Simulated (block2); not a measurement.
# PHF2 (difluorophosphine) at DMRG/ANO-RCC-MB, part 2 of 2

block2 0.5.4. The steps go on from the part before.

### 3 The triplet: the energy at DMRG/ANO-RCC-MB

prepare.py reads:

```python
from pyscf import ao2mo, cc, dft, gto, mcscf, mp, scf
from pyscf.tools import fcidump

geom = "mol.xyz"
mol = gto.M(
    atom=geom,
    basis="ano-rcc-mb",
    spin=2,
    verbose=3,
)
print("basis functions = %d" % (mol.nao))
mf = scf.ROHF(mol)
mf.conv_tol = 1e-10
mf.max_cycle = 200
mf.kernel()
if not mf.converged:
    mf = mf.newton().run(mf.mo_coeff, mf.mo_occ)
print(f"SCF energy = {mf.e_tot:.10f}")
# MP2, CCSD and CCSD(T) with the same frozen core
ref = scf.UHF(mol).run(mf.make_rdm1(), conv_tol=1e-10)
pt = mp.MP2(ref, frozen=7).run()
mycc = cc.CCSD(ref, frozen=7)
mycc.max_cycle = 150
mycc.kernel()
print(f"MP2 total energy = {pt.e_tot:.10f}")
if mycc.converged:
    print(f"CCSD total energy = {mycc.e_tot:.10f}")
    print("CCSD(T) total energy = %.10f" % (mycc.e_tot + mycc.ccsd_t()))
# a few density functionals on the same geometry and basis
ks = dft.UKS(mol, xc="camb3lyp").set(conv_tol=1e-9, verbose=3).run(mf.make_rdm1())
if ks.converged:
    print("E(CAM-B3LYP) = %.8f" % (ks.e_tot))
ks = dft.UKS(mol, xc="lda,vwn5").set(conv_tol=1e-9, verbose=3).run(mf.make_rdm1())
if ks.converged:
    print("E(SVWN5) = %.8f" % (ks.e_tot))
ks = dft.UKS(mol, xc="r2scan").set(conv_tol=1e-9, verbose=3).run(mf.make_rdm1())
if ks.converged:
    print("E(r2SCAN) = %.8f" % (ks.e_tot))
# natural orbitals of MP2 give a compact matrix product state
occ_no, mo = mcscf.addons.make_natural_orbitals(mp.MP2(mf.to_uhf(), frozen=7).run())
mf.mo_coeff = mo
# FCIDUMP for the DMRG program
cas = mcscf.CASCI(mf, 13, 20)
h1, ecore = cas.get_h1eff()
fcidump.from_integrals("FCIDUMP", h1, cas.get_h2eff(), 13, 20, nuc=ecore, ms=2)
# FCI check
ci = mcscf.CASCI(mf, 13, (11, 9))
ci.fix_spin_(ss=2)
ci.fcisolver.conv_tol = 1e-10
ci.fcisolver.max_cycle = 200
ci.kernel()
print(f"FCI energy = {ci.e_tot:.10f}")
```

dmrg.conf reads:

```
sym c1
orbitals FCIDUMP
nelec 20
spin 2
irrep 1
occ 2 2 2 2 2 2 2 2 2 1 1 0 0
cbias 0.2
schedule
0 18 1E-07 1E-03
2 37 1E-07 1E-04
6 75 1E-07 1E-04
10 150 1E-07 1E-05
14 150 1E-08 0.0
end
maxiter 20
sweep_tol 1E-06
noreorder
mem 2g
num_thrds 1
prefix ./tmp
outputlevel 2
onepdm
```

On the command line:

```console
$ python prepare.py && block2main dmrg.conf
```

What it wrote:

```text
$ python prepare.py
basis functions = 20
converged SCF energy = -539.584977566183
SCF energy = -539.5849775662
converged SCF energy = -539.589274473792  <S^2> = 2.0176011  2S+1 = 3.0117112
E(UMP2) = -539.641545247447  E_corr = -0.0522707736552751
E(SCS-UMP2) = -539.642201769311  E_corr = -0.0529272955192532
E(UCCSD) = -539.6629676719785  E_corr = -0.07369319818667487
MP2 total energy = -539.6415452474
CCSD total energy = -539.6629676720
UCCSD(T) correction = -0.00536407981308615
CCSD(T) total energy = -539.6683317518

WARN: HOMO -0.171934370689906 >= LUMO -0.193869468478043

WARN: HOMO -0.172199605691446 >= LUMO -0.193502848075725

WARN: HOMO -0.172685175583058 >= LUMO -0.192625892594373

WARN: HOMO -0.172485794719784 >= LUMO -0.192370442589687

WARN: HOMO -0.172041406001196 >= LUMO -0.192558444644849

WARN: HOMO -0.171961866082943 >= LUMO -0.192434113414423

WARN: HOMO -0.171912210849295 >= LUMO -0.192373655442348

WARN: HOMO -0.171889846963792 >= LUMO -0.192413002694157

WARN: HOMO -0.171895397088952 >= LUMO -0.192415523361745

WARN: HOMO -0.171892742829988 >= LUMO -0.19241275416545

WARN: HOMO -0.171895191032557 >= LUMO -0.192414171284424

WARN: HOMO -0.17189375057354 >= LUMO -0.192413122214174

WARN: HOMO -0.171893923482345 >= LUMO -0.192413310535205

WARN: HOMO -0.171893864337152 >= LUMO -0.192413309832729

converged SCF energy = -541.058417376165  <S^2> = 2.003104  2S+1 = 3.0020686
E(CAM-B3LYP) = -541.05841738

WARN: HOMO -0.0745596143870431 >= LUMO -0.246211046638171

WARN: HOMO -0.0623368198734518 >= LUMO -0.25160707855392

WARN: HOMO -0.0723230419273895 >= LUMO -0.263273798490424

WARN: HOMO -0.0748798886082777 >= LUMO -0.267207760400401

WARN: HOMO -0.074835910214326 >= LUMO -0.267232735571608

WARN: HOMO -0.0746169364436743 >= LUMO -0.267204039584984

WARN: HOMO -0.0746577921010071 >= LUMO -0.267241261996239

WARN: HOMO -0.0746359053270218 >= LUMO -0.267225269122034

WARN: HOMO -0.0746370131402405 >= LUMO -0.267224829439388

WARN: HOMO -0.0746366442431499 >= LUMO -0.26722460759264

converged SCF energy = -538.565210715199  <S^2> = 2.00023  2S+1 = 3.0001533
E(SVWN5) = -538.56521072

WARN: HOMO -0.0855618363866361 >= LUMO -0.247088205926022

WARN: HOMO -0.0822591771672842 >= LUMO -0.262751860621569

WARN: HOMO -0.0857021291122939 >= LUMO -0.259419529038005

WARN: HOMO -0.0862410379564916 >= LUMO -0.26240805587914

WARN: HOMO -0.0862762162363728 >= LUMO -0.262643228901129

WARN: HOMO -0.0862512129034832 >= LUMO -0.262706464915396

WARN: HOMO -0.0861439400204376 >= LUMO -0.262640844051821

WARN: HOMO -0.0861528161502135 >= LUMO -0.262637622858042

WARN: HOMO -0.0861503248972651 >= LUMO -0.26263453036093

WARN: HOMO -0.0861500172313637 >= LUMO -0.26263504721777

converged SCF energy = -540.997835074771  <S^2> = 2.0013083  2S+1 = 3.0008721
E(r2SCAN) = -540.99783507
E(UMP2) = -539.640923467881  E_corr = -0.0559459016974183
E(SCS-UMP2) = -539.641635322026  E_corr = -0.056657755843124
CASCI E = -539.670678501615  E(CI) = -93.6150263327042  S^2 = 2.0000000
FCI energy = -539.6706785016

$ block2main dmrg.conf

********************************** INPUT START **********************************
sym                                                             c1
orbitals                                                   FCIDUMP
nelec                                                           20
spin                                                             2
irrep                                                            1
occ                                      2 2 2 2 2 2 2 2 2 1 1 0 0
cbias                                                          0.2
maxiter                                                         20
sweep_tol                                                    1E-06
noreorder
mem                                                             2g
num_thrds                                                        1
prefix                                                       ./tmp
outputlevel                                                      2
onepdm
schedule                  Sweep   0-   1 : Mmps =    18 Noise =     0.001 DavTol =     1e-07
                          Sweep   2-   5 : Mmps =    37 Noise =    0.0001 DavTol =     1e-07
                          Sweep   6-   9 : Mmps =    75 Noise =    0.0001 DavTol =     1e-07
                          Sweep  10-  13 : Mmps =   150 Noise =     1e-05 DavTol =     1e-07
                          Sweep  14-  19 : Mmps =   150 Noise =         0 DavTol =     1e-08
********************************** INPUT END   **********************************

SPIN ADAPTED - REAL DOMAIN - DOUBLE PREC
[... 9 lines left out ...]
integral sym error =            0
[... 36 lines left out ...]
 --> Site =    5-   6 .. Mmps =   18 Ndav =  15 E =   -538.0633486765 Error = 1.76e-04 FLOPS = 3.89e+08 Tdav = 0.09 T = 0.12
[... 5 lines left out ...]
 --> Site =   11-  12 .. Mmps =   18 Ndav =   2 E =   -539.4972009584 Error = 3.54e-14 FLOPS = 9.28e+07 Tdav = 0.00 T = 0.01
[... 14 lines left out ...]
 <-- Site =    6-   7 .. Mmps =   18 Ndav =  10 E =   -539.5132227216 Error = 1.31e-04 FLOPS = 3.37e+08 Tdav = 0.02 T = 0.04
[... 5 lines left out ...]
 <-- Site =    0-   1 .. Mmps =   16 Ndav =   2 E =   -539.5229356557 Error = 1.09e-18 FLOPS = 1.01e+08 Tdav = 0.00 T = 0.00
[... 14 lines left out ...]
 --> Site =    5-   6 .. Mmps =   37 Ndav =  15 E =   -539.5351395269 Error = 1.70e-06 FLOPS = 6.00e+08 Tdav = 0.05 T = 0.08
[... 5 lines left out ...]
 --> Site =   11-  12 .. Mmps =   19 Ndav =   1 E =   -539.6574566430 Error = 6.12e-18 FLOPS = 2.31e+08 Tdav = 0.00 T = 0.01
[... 14 lines left out ...]
 <-- Site =    6-   7 .. Mmps =   37 Ndav =   8 E =   -539.6656352341 Error = 6.21e-05 FLOPS = 1.01e+09 Tdav = 0.05 T = 0.08
[... 5 lines left out ...]
 <-- Site =    0-   1 .. Mmps =   16 Ndav =   1 E =   -539.6670066797 Error = 4.02e-15 FLOPS = 2.38e+08 Tdav = 0.00 T = 0.01
[... 14 lines left out ...]
 --> Site =    5-   6 .. Mmps =   37 Ndav =   5 E =   -539.6670359426 Error = 1.01e-06 FLOPS = 1.13e+09 Tdav = 0.02 T = 0.05
[... 5 lines left out ...]
 --> Site =   11-  12 .. Mmps =   19 Ndav =   1 E =   -539.6678889616 Error = 2.63e-17 FLOPS = 2.36e+08 Tdav = 0.00 T = 0.01
[... 14 lines left out ...]
 <-- Site =    6-   7 .. Mmps =   37 Ndav =   5 E =   -539.6675144122 Error = 7.55e-05 FLOPS = 1.10e+09 Tdav = 0.03 T = 0.07
[... 5 lines left out ...]
 <-- Site =    0-   1 .. Mmps =   16 Ndav =   1 E =   -539.6674104595 Error = 3.43e-15 FLOPS = 2.51e+08 Tdav = 0.00 T = 0.01
[... 14 lines left out ...]
 --> Site =    5-   6 .. Mmps =   75 Ndav =   4 E =   -539.6674391535 Error = 2.53e-09 FLOPS = 1.04e+09 Tdav = 0.03 T = 0.07
[... 5 lines left out ...]
 --> Site =   11-  12 .. Mmps =   19 Ndav =   1 E =   -539.6695607221 Error = 1.88e-16 FLOPS = 4.79e+08 Tdav = 0.00 T = 0.01
[... 14 lines left out ...]
 <-- Site =    6-   7 .. Mmps =   75 Ndav =   5 E =   -539.6701244146 Error = 3.00e-05 FLOPS = 1.92e+09 Tdav = 0.20 T = 0.28
[... 5 lines left out ...]
 <-- Site =    0-   1 .. Mmps =   16 Ndav =   1 E =   -539.6701126019 Error = 1.31e-14 FLOPS = 5.73e+08 Tdav = 0.00 T = 0.01
[... 14 lines left out ...]
 --> Site =    5-   6 .. Mmps =   75 Ndav =   4 E =   -539.6701266586 Error = 7.51e-08 FLOPS = 1.89e+09 Tdav = 0.07 T = 0.13
[... 5 lines left out ...]
 --> Site =   11-  12 .. Mmps =   19 Ndav =   1 E =   -539.6701864802 Error = 1.60e-16 FLOPS = 5.02e+08 Tdav = 0.00 T = 0.01
[... 14 lines left out ...]
 <-- Site =    6-   7 .. Mmps =   75 Ndav =   4 E =   -539.6702194896 Error = 3.74e-05 FLOPS = 2.00e+09 Tdav = 0.17 T = 0.24
[... 5 lines left out ...]
 <-- Site =    0-   1 .. Mmps =   16 Ndav =   1 E =   -539.6701496167 Error = 1.37e-14 FLOPS = 5.81e+08 Tdav = 0.00 T = 0.01
[... 14 lines left out ...]
 --> Site =    5-   6 .. Mmps =  130 Ndav =   4 E =   -539.6701654135 Error = 8.33e-15 FLOPS = 1.98e+09 Tdav = 0.08 T = 0.14
[... 5 lines left out ...]
 --> Site =   11-  12 .. Mmps =   19 Ndav =   1 E =   -539.6705883530 Error = 1.84e-16 FLOPS = 6.11e+08 Tdav = 0.00 T = 0.02
[... 14 lines left out ...]
 <-- Site =    6-   7 .. Mmps =  150 Ndav =   5 E =   -539.6706410850 Error = 2.63e-06 FLOPS = 2.69e+09 Tdav = 1.08 T = 1.29
[... 5 lines left out ...]
 <-- Site =    0-   1 .. Mmps =   16 Ndav =   1 E =   -539.6706602768 Error = 1.72e-15 FLOPS = 6.64e+08 Tdav = 0.00 T = 0.02
[... 14 lines left out ...]
 --> Site =    5-   6 .. Mmps =  150 Ndav =   3 E =   -539.6706614685 Error = 3.41e-09 FLOPS = 2.48e+09 Tdav = 0.33 T = 0.51
[... 5 lines left out ...]
 --> Site =   11-  12 .. Mmps =   19 Ndav =   1 E =   -539.6706670198 Error = 1.98e-16 FLOPS = 6.02e+08 Tdav = 0.00 T = 0.02
[... 14 lines left out ...]
 <-- Site =    6-   7 .. Mmps =  150 Ndav =   3 E =   -539.6706711707 Error = 2.94e-06 FLOPS = 2.65e+09 Tdav = 0.66 T = 0.89
 <-- Site =    5-   6 .. Mmps =  150 Ndav =   3 E =   -539.6706646776 Error = 7.92e-07 FLOPS = 2.58e+09 Tdav = 0.34 T = 0.67
 <-- Site =    4-   5 .. Mmps =  150 Ndav =   2 E =   -539.6706634096 Error = 1.29e-07 FLOPS = 2.27e+09 Tdav = 0.09 T = 0.25
 <-- Site =    3-   4 .. Mmps =  150 Ndav =   1 E =   -539.6706632931 Error = 1.07e-08 FLOPS = 1.61e+09 Tdav = 0.02 T = 0.11
 <-- Site =    2-   3 .. Mmps =  150 Ndav =   1 E =   -539.6706632869 Error = 2.05e-10 FLOPS = 1.27e+09 Tdav = 0.01 T = 0.06
 <-- Site =    1-   2 .. Mmps =  101 Ndav =   1 E =   -539.6706632869 Error = 3.09e-14 FLOPS = 9.74e+08 Tdav = 0.00 T = 0.04
 <-- Site =    0-   1 .. Mmps =   16 Ndav =   1 E =   -539.6706632869 Error = 1.69e-15 FLOPS = 6.83e+08 Tdav = 0.00 T = 0.02
[... 8 lines left out ...]
Sweep =   14 | Direction =  forward | Bond dimension =  150 | Noise =  0.00e+00 | Dav threshold =  1.00e-08
 --> Site =    0-   1 .. Mmps =    3 Ndav =   1 E =   -539.6706632869 Error = 0.00e+00 FLOPS = 6.47e+08 Tdav = 0.00 T = 0.00
 --> Site =    1-   2 .. Mmps =   10 Ndav =   1 E =   -539.6706632869 Error = 0.00e+00 FLOPS = 9.74e+08 Tdav = 0.00 T = 0.02
 --> Site =    2-   3 .. Mmps =   29 Ndav =   1 E =   -539.6706632869 Error = 0.00e+00 FLOPS = 1.26e+09 Tdav = 0.01 T = 0.03
 --> Site =    3-   4 .. Mmps =   62 Ndav =   2 E =   -539.6706632960 Error = 1.27e-24 FLOPS = 1.79e+09 Tdav = 0.03 T = 0.07
 --> Site =    4-   5 .. Mmps =  107 Ndav =   3 E =   -539.6706634118 Error = 1.72e-22 FLOPS = 2.30e+09 Tdav = 0.13 T = 0.19
 --> Site =    5-   6 .. Mmps =  150 Ndav =   4 E =   -539.6706646897 Error = 1.33e-09 FLOPS = 2.58e+09 Tdav = 0.43 T = 0.53
 --> Site =    6-   7 .. Mmps =  150 Ndav =   5 E =   -539.6706718787 Error = 4.78e-07 FLOPS = 2.66e+09 Tdav = 1.07 T = 1.25
 --> Site =    7-   8 .. Mmps =  150 Ndav =   5 E =   -539.6706758276 Error = 2.60e-06 FLOPS = 2.52e+09 Tdav = 0.56 T = 0.67
 --> Site =    8-   9 .. Mmps =  144 Ndav =   3 E =   -539.6706676233 Error = 3.72e-18 FLOPS = 1.91e+09 Tdav = 0.13 T = 0.23
 --> Site =    9-  10 .. Mmps =   55 Ndav =   1 E =   -539.6706676233 Error = 4.35e-17 FLOPS = 1.32e+09 Tdav = 0.02 T = 0.08
 --> Site =   10-  11 .. Mmps =   16 Ndav =   1 E =   -539.6706676233 Error = 2.91e-17 FLOPS = 5.78e+08 Tdav = 0.00 T = 0.02
 --> Site =   11-  12 .. Mmps =    4 Ndav =   1 E =   -539.6706676233 Error = 2.24e-18 FLOPS = 8.43e+07 Tdav = 0.00 T = 0.01
Time elapsed =     21.616 | E =    -539.6706758276 | DE = -6.29e-07 | DW = 2.59841e-06
Time sweep =        3.105 | 5.58 GFLOP/SWP
 | Dmem = 6.17 MB (5%) | Imem = 63.9 KB (97%) | Hmem = 32.4 MB | Wmem = 181 KB | Pmem = 0 B
 | Tread = 0.025 | Twrite = 0.021 | Tfpread = 0.024 | Tfpwrite = 0.019 | Tmporead = 0.000
 | data = 11.1 MB | cpsd = 8.59 MB | Tasync = 0.000
 | Trot = 0.122 | Tctr = 0.015 | Tint = 0.008 | Tmid = 0.054 | Tdctr = 0.006 | Tdiag = 0.022 | Tinfo = 0.020
 | Teff = 0.402 | Tprt = 0.000 | Teig = 2.377 | Tblk = 2.857 | Tmve = 0.247 | Tdm = 0.002 | Tsplt = 0.041 | Tsvd = 0.000 | Torth = 0.000

Final canonical form =  LLLLLLLLLLLLC 11
DMRG Energy = -539.670675827647301
npdm string = ['(C+D)0']

Build NPDM MPO | Nsites =    13 | Nmaxops =  2 | SymbolFree = T | Cutoff = 0.00e+00
 Site =     0 /    13 .. L =        4 R =        1 M =            0 Tmid = 0.000 T = 0.000
 Site =     1 /    13 .. L =        4 R =       25 M =           25 Tmid = 0.000 T = 0.000
 Site =     2 /    13 .. L =        4 R =       23 M =           23 Tmid = 0.000 T = 0.000
 Site =     3 /    13 .. L =        4 R =       21 M =           21 Tmid = 0.000 T = 0.000
 Site =     4 /    13 .. L =        4 R =       19 M =           19 Tmid = 0.000 T = 0.000
 Site =     5 /    13 .. L =        4 R =       17 M =           17 Tmid = 0.000 T = 0.000
 Site =     6 /    13 .. L =        4 R =       15 M =           15 Tmid = 0.000 T = 0.000
 Site =     7 /    13 .. L =        4 R =       13 M =           13 Tmid = 0.000 T = 0.000
 Site =     8 /    13 .. L =        4 R =       11 M =           11 Tmid = 0.000 T = 0.000
 Site =     9 /    13 .. L =        4 R =        9 M =            9 Tmid = 0.000 T = 0.000
 Site =    10 /    13 .. L =        4 R =        7 M =            7 Tmid = 0.000 T = 0.000
 Site =    11 /    13 .. L =        4 R =        5 M =            5 Tmid = 0.000 T = 0.000
 Site =    12 /    13 .. L =        1 R =        4 M =            4 Tmid = 0.000 T = 0.000
Ttotal =      0.000

Environment initialization | Nsites =    13 | Center =    11
 INIT-L --> Site =    1 ..  Bmem =    80 B Rmem =    80 B T = 0.00
 INIT-L --> Site =    2 ..  Bmem =    80 B Rmem =   640 B T = 0.00
 INIT-L --> Site =    3 ..  Bmem =   640 B Rmem = 4.83 KB T = 0.00
 INIT-L --> Site =    4 ..  Bmem = 4.83 KB Rmem = 23.2 KB T = 0.00
 INIT-L --> Site =    5 ..  Bmem = 23.2 KB Rmem = 71.2 KB T = 0.00
 INIT-L --> Site =    6 ..  Bmem = 71.2 KB Rmem =  143 KB T = 0.00
 INIT-L --> Site =    7 ..  Bmem =  143 KB Rmem =  134 KB T = 0.00
 INIT-L --> Site =    8 ..  Bmem =  134 KB Rmem =  119 KB T = 0.00
 INIT-L --> Site =    9 ..  Bmem =  119 KB Rmem =  104 KB T = 0.00
 INIT-L --> Site =   10 ..  Bmem =  104 KB Rmem = 14.0 KB T = 0.00
 INIT-L --> Site =   11 ..  Bmem = 14.0 KB Rmem = 1.31 KB T = 0.00
Time init sweep =        0.017 | MaxBmem =  143 KB | MaxRmem =  134 KB
 | Tread = 0.000 | Twrite = 0.002 | Tfpread = 0.000 | Tfpwrite = 0.001 | data = 615 KB | cpsd = 413 KB | Tasync = 0.000

Expectation | Direction = backward | BRA bond dimension =  150 | KET bond dimension =  150
 <-- Site =   11-  12 .. Nterms =            4 Error =  0.000000000000/ 0.000000000000 FLOPS = 6.17e+06 Tmult = 0.00 T = 0.00
 <-- Site =   10-  11 .. Nterms =            5 Error =  0.000000000000/ 0.000000000000 FLOPS = 2.16e+08 Tmult = 0.00 T = 0.00
 <-- Site =    9-  10 .. Nterms =            7 Error =  0.000000000000/ 0.000000000000 FLOPS = 1.38e+09 Tmult = 0.00 T = 0.00
 <-- Site =    8-   9 .. Nterms =            9 Error =  0.000000000000/ 0.000000000000 FLOPS = 2.19e+09 Tmult = 0.00 T = 0.01
 <-- Site =    7-   8 .. Nterms =           11 Error =  0.000000507248/ 0.000000000000 FLOPS = 2.68e+09 Tmult = 0.00 T = 0.01
 <-- Site =    6-   7 .. Nterms =           13 Error =  0.000001135451/ 0.000000000000 FLOPS = 2.76e+09 Tmult = 0.01 T = 0.02
 <-- Site =    5-   6 .. Nterms =           15 Error =  0.000000078695/ 0.000000000000 FLOPS = 2.45e+09 Tmult = 0.00 T = 0.03
 <-- Site =    4-   5 .. Nterms =           17 Error =  0.000000000014/ 0.000000000000 FLOPS = 2.08e+09 Tmult = 0.00 T = 0.03
 <-- Site =    3-   4 .. Nterms =           19 Error =  0.000000000000/ 0.000000000000 FLOPS = 1.70e+09 Tmult = 0.00 T = 0.03
 <-- Site =    2-   3 .. Nterms =           21 Error =  0.000000000000/ 0.000000000000 FLOPS = 1.21e+09 Tmult = 0.00 T = 0.03
 <-- Site =    1-   2 .. Nterms =           23 Error =  0.000000000000/ 0.000000000000 FLOPS = 1.02e+09 Tmult = 0.00 T = 0.02
 <-- Site =    0-   1 .. Nterms =           25 Error =  0.000000000000/ 0.000000000000 FLOPS = 7.77e+08 Tmult = 0.00 T = 0.02
Time elapsed =      0.196
Time sweep =        0.196 | 45.3 MFLOP/SWP
 | Dmem = 830 KB (22%) | Imem = 13.4 KB (93%) | Hmem = 7.25 MB | Wmem = 184 KB | MaxBmem = 536 KB | MaxRmem = 646 KB
 | Tread = 0.006 | Twrite = 0.008 | Tfpread = 0.005 | Tfpwrite = 0.006 | data = 3.44 MB | cpsd = 2.72 MB | Tasync = 0.000
 | Trot = 0.052 | Tctr = 0.001 | Tint = 0.000 | Tmid = 0.000 | Tdctr = 0.000 | Tdiag = 0.003 | Tinfo = 0.007
 | Teff = 0.032 | Texpt = 0.022 | Tblk = 0.120 | Tmve = 0.075

NPDM Sorting | Nsites =    13 | Nmaxops =  2 | DotSite = 2 | SymbolFree = T | Compressed = T | LowMem = F | Mem = 1.32 KB
 Site =     0 ..  T = 0.000
 Site =     1 ..  T = 0.000
 Site =     2 ..  T = 0.000
 Site =     3 ..  T = 0.000
 Site =     4 ..  T = 0.000
 Site =     5 ..  T = 0.000
 Site =     6 ..  T = 0.000
 Site =     7 ..  T = 0.000
 Site =     8 ..  T = 0.000
 Site =     9 ..  T = 0.000
 Site =    10 ..  T = 0.000
 Site =    11 ..  T = 0.000
Ttotal =      0.001

DMRG OCC =   2.000 1.999 1.994 1.992 1.985 1.976 1.965 1.960 1.954 1.070 0.985 0.086 0.035
```

Wall time 55 s (1 thread of Arm Neoverse N1, shared host); peak memory 0.23 GiB.

### 4 Outcome

This closing draws on all 2 parts.

At DMRG/ANO-RCC-MB, 7 core orbitals frozen:

| quantity | value |
| --- | --- |
| run 1, DMRG/ANO-RCC-MB: total energy | -539.90050 Eh |
| run 1, DMRG/ANO-RCC-MB: T1 diagnostic of the CCSD step | 0.012 |
| triplet: total energy | -539.67068 Eh |
| vertical energy of the triplet above the singlet | 6.254 eV |

At this shape the triplet lies 6.25 eV (603 kJ/mol) above the singlet. In a minimal basis such a difference can be off by several eV, whatever the method. The basis (run 1, DMRG/ANO-RCC-MB) was made for a relativistic Hamiltonian, but the run is non-relativistic. The basis (triplet) was made for a relativistic Hamiltonian, but the run is non-relativistic.
